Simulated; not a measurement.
`F/C=C/C(F)F` + H₂ → `C=CC(F)F` + H–F at 500 K and 1 bar (hydrogenolysis of a C–F bond).

Isolated molecules relaxed with PBE0-D4/def2-TZVP; ΔE leaves out vibrations. CCSD(T)/CBS adds triple-zeta CCSD(T) − MP2 to the extrapolated MP2 energy (def2 sets, frozen cores). This one scheme is used for every species. One conformer a species, not always the lowest.

| species | CCSD(T)/CBS energy (Eh) | H − E (kJ/mol) | S (J/(mol·K)) |
| --- | --- | --- | --- |
| `F/C=C/C(F)F` | -415.29931 | 192.3 | 377.0 |
| H₂ | -1.17544 | 41.0 | 145.5 |
| `C=CC(F)F` | -316.11853 | 207.8 | 351.3 |
| H–F | -100.39570 | 39.4 | 188.7 |

H − E and S are ideal-gas, rigid-rotor, harmonic terms from PBE0-D4/def2-TZVP, for one conformer and one mirror image of each species. For small species the MP2-based limit differs from directly extrapolated CCSD(T) by up to some mEh (0.8 for H₂); such offsets cancel only in part. 1 Eh = 2625.50 kJ/mol, R = 8.31446 J/(mol·K).

Q: By hand: ΔE, ΔH, ΔS and ΔG.

A: ΔE = (-316.11853) + (-100.39570) − (-415.29931) − (-1.17544) = -0.03948 Eh = -103.7 kJ/mol. Δ(H − E) = 207.8 + 39.4 − 192.3 − 41.0 = 13.9, so ΔH = -89.8 kJ/mol. ΔS = 351.3 + 188.7 − 377.0 − 145.5 = 17.5 J/(mol·K). ΔG = -89.8 − 500 × (17.5)/1000 = -98.5 kJ/mol.

Q: By hand: the equilibrium constant, and the temperature at which ΔG would vanish if ΔH and ΔS stayed fixed.

A: log₁₀ K = −ΔG/(RT ln 10) = 10.3. ΔH and −TΔS have one sign here, so there is no such temperature.

ΔH outweighs TΔS. A doubt of 5 kJ/mol in ΔE shifts log₁₀ K by 0.5 here. Other conformers and mirror images would add mixing entropy, several J/(mol·K) or more a flexible species. These are equilibria of isolated gas molecules and say nothing of rates. Largest T1 diagnostic: 0.012 (customary marks: 0.02 for closed shells, 0.045 for open ones).

Wall times of runs on species here (2 to 9 atoms): PBE0-D4/def2-TZVP relaxation (4 runs), 0.15 to 31 s each; PBE0-D4/def2-TZVP vibrational analysis (4 runs), 0.15 s to 1.7 min each. They ran on 2 to 4 threads of Arm Neoverse V2 (where recorded). Some hosts were shared, so the times are rough. The program was a development build.
